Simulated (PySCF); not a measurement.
Lewis adducts of Al(Cl)3. All species are isolated molecules in the gas phase. One relaxed conformer stands for each flexible species; it need not be the lowest. Strings in code marks are SMILES.

The T1 excitation (TDA) from two functionals at the same geometries (PBE0-D3(BJ)/def2-SVP), both in PySCF: PBE-D3(BJ)/def2-TZVP and TPSSh-D3(BJ)/def2-TZVP. Excitations are Tamm–Dancoff values on a coarser integration grid. The basis has no diffuse functions, so Rydberg states are missing or too high.

```
species                                     TPSSh-D3(BJ)/def2-TZVP (eV)
------------------------------------------  ---------------------------
free base O(CH3)2                                                  6.97
adduct with pyridine ([Al(Cl)3(pyridine)])                         4.17
adduct with CH3CN                                                  5.03
free base CH3OH                                                    6.74
```

Task: What does PBE-D3(BJ)/def2-TZVP give for each?

Result: 
- free base O(CH3)2: 6.25
- adduct with pyridine ([Al(Cl)3(pyridine)]): 3.37
- adduct with CH3CN: 4.22
- free base CH3OH: 6.16
Over these rows, drawn at random from the members with no instability flagged (it was tested for open shells, ions and some series alone), PBE minus TPSSh-D3(BJ): mean -0.73 eV, from -0.81 eV to -0.58 eV.
